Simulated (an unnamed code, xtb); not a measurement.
Breaking the H1–H2 bond in H2 (multiplicity 1 held). Energies count from the point at 0.744 Å.


U- levels take the lowest unrestricted solution at each point, which mixes spins at long bonds. Active spaces are followed from rest. Full CI gives the lowest state of the spin. With two correlated electrons CCSD equals full CI. Curves can end on different states.

Codes used: unnamed code; xtb for the GFN methods. Each number belongs to the level named beside it. The GFN methods have no spin term and hold the electronic entropy of 300 K.

Energies in eV.

| R (Å) | GFN2-xTB | U-CCSD/cc-pVDZ | CASSCF(2,2)/cc-pVDZ | FCI/cc-pVDZ |
|---|---|---|---|---|
| 0.595 | 0.67 | 0.71 | 0.75 | 0.71 |
| 0.670 | 0.18 | 0.18 | 0.20 | 0.18 |
| 0.744 | 0.00 | 0.00 | 0.00 | 0.00 |
| 0.818 | 0.01 | 0.05 | 0.02 | 0.05 |
| 0.893 | 0.13 | 0.23 | 0.18 | 0.23 |
| 1.004 | 0.44 | 0.66 | 0.56 | 0.66 |
| 1.116 | 0.83 | 1.15 | 1.01 | 1.15 |
| 1.302 | 1.52 | 1.99 | 1.77 | 1.99 |
| 1.488 | 2.18 | 2.73 | 2.43 | 2.73 |
| 1.711 | 2.88 | 3.41 | 3.05 | 3.41 |
| 2.009 | 3.66 | 3.98 | 3.57 | 3.98 |
| 2.381 | 4.37 | 4.31 | 3.87 | 4.31 |
| 2.976 | 4.99 | 4.46 | 4.01 | 4.46 |

Doubts at one or more of the structures used: a spin-contaminated determinant (U-CCSD/cc-pVDZ); T1 above 0.05 (U-CCSD/cc-pVDZ); other coupled-cluster roots lie near (U-CCSD/cc-pVDZ).
